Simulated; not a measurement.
Tetradymite Sb₂Te₃: smallest direct gap on the k points sampled by level of theory

No measured value is used here.

```
level (code)            value (eV)  cell (Å³/atom)
----------------------  ----------  --------------
LDA+SOC              0.12           31.75
PBE                  0.01           31.75
PBEsol+SOC              …           31.75
revPBE                  …           44.72
RPBE                 0.04           31.75
PBE-D4                  …           31.45
PBEsol-D3(BJ)        0.03           29.87
rVV10                0.04           34.17
r²SCAN+SOC           0.17           31.75
r²SCAN+rVV10         0.27           32.80
PBE0+SOC                …           31.75
r²SCAN0              0.72           31.75
```

Question: What belongs in the gaps?

Answer: 
- PBEsol+SOC, value (eV): 0.14
- revPBE, value (eV): 0.92
- PBE-D4, value (eV): 0.09
- PBE0+SOC, value (eV): 0.46

At these levels the smallest gap is indirect and lower: PBEsol+SOC 0.12, revPBE 0.64, PBE0+SOC 0.41 eV. Computed values are for a static lattice. Spin–orbit coupling is included only where a level's name says +SOC; in Sb₂Te₃, a topological insulator, it inverts the bands at Γ, so it can open a small gap rather than lower it.  revPBE: the layers have drifted apart (44.72 against 31.75 Å³/atom in the measured cell), so its large gap is that of nearly separate layers, not of the real crystal. revPBE: the cell comes from a level without a dispersion term, which matters for the spacing of layers, chains or molecules. Values are at the measured cell (atoms relaxed with PBEsol); revPBE at the level's own relaxed cell; PBE-D4 at the level's own equilibrium cell; PBEsol-D3(BJ) at the level's own relaxed cell; rVV10 at the level's own equilibrium cell; r²SCAN+rVV10 at the level's own relaxed cell. Cutoffs and k meshes differ between the levels. The program's density-functional and Hartree–Fock values are scalar-relativistic unless marked +SOC, with PAW data made under PBE.
